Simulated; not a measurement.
Cost and result for the atomization energy of `COC1(F)C=C1` (11 atoms, 11 bonds).

```xyz
11

C    -0.8374    1.1107    1.0327
O     0.2842    0.2525    0.9561
C     0.2105   -0.6600   -0.0553
F    -0.8132   -1.5539    0.2115
C     1.3837   -1.1273   -0.7587
C     0.5455   -0.4010   -1.4499
H    -1.7489    0.5537    1.2648
H    -0.9773    1.6567    0.0919
H    -0.6344    1.8221    1.8317
H     2.2983   -1.6973   -0.7267
H     0.2891    0.0439   -2.3982
```

Charge 0, multiplicity 1. All single points use the PBE0-D4/def2-TZVP geometry. It is one conformer, not always the lowest. Program: an electronic-structure code. All runs use 4 threads of an Arm Neoverse V2 on a shared host. Times are those of one run each, without the atoms' runs, and a repeat can differ threefold. Electronic energies, without spin–orbit coupling; frozen cores. CCSD(T)/CBS adds CCSD(T) − MP2 in def2-TZVPP to the MP2 limit, and its time is that of the two runs behind it. T1 = 0.011. B3LYP takes the VWN-RPA correlation (the form of Gaussian; ORCA's B3LYP/G).

CCSD(T)/CBS is a level of theory with its own doubt, some kJ/mol a heavy atom from the limit and from the frozen cores, so smaller differences don't rank the functionals.

| level | functions | wall time | atomization (kcal/mol) | difference from CCSD(T)/CBS | per bond |
| --- | --- | --- | --- | --- | --- |
| PBE-D4/def2-TZVPP (with forces) | 256 | 2.3 s | 1130.3 | 45.6 | 4.1 |
| PBE0-D4/def2-TZVPP | 256 | 2.6 s | 1099.6 | 14.9 | 1.4 |
| B3LYP-D4/def2-TZVPP (with forces) | 256 | 4 s | 1085.3 | 0.6 | 0.1 |
| r2SCAN-D4/def2-TZVPP (with forces) | 256 | 4.5 s | 1093.6 | 8.9 | 0.8 |
| B2PLYP/def2-TZVPP | 256 | 5 s | 1075.8 | -8.9 | -0.8 |
| ωB97X-V/def2-TZVPP | 256 | 7 s | 1090.2 | 5.5 | 0.5 |
| ωB97M-V/def2-TZVPP (with forces) | 256 | 10 s | 1091.6 | 6.9 | 0.6 |
| MP2/def2-QZVPP | 492 | 28 s | 1104.6 | 19.9 | 1.8 |
| CCSD(T)/def2-TZVPP | 256 | 3.7 min | 1055.4 | -29.3 | -2.7 |
| CCSD(T)/CBS(def2) | – | 4.2 min | 1084.7 | 0.0 | 0.0 |

The D4 term adds +7.4 kcal/mol with B3LYP and +3.9 kcal/mol with PBE0; it sums over pairs of atoms, weighted by their polarisabilities, and B3LYP, whose exchange is more repulsive, gets the larger term. In def2-TZVPP, CCSD(T) changes the Hartree–Fock value by +293.8 kcal/mol (the triples alone add +20.9 kcal/mol) and MP2 changes it by +325.7 kcal/mol; breaking electron pairs costs correlation energy, which Hartree–Fock lacks. From PBE to PBE0 (25 % exact exchange), in def2-TZVPP and without D4, the atomization energy moves by −29.9 kcal/mol: exact exchange takes away binding that semilocal exchange gives to molecules.
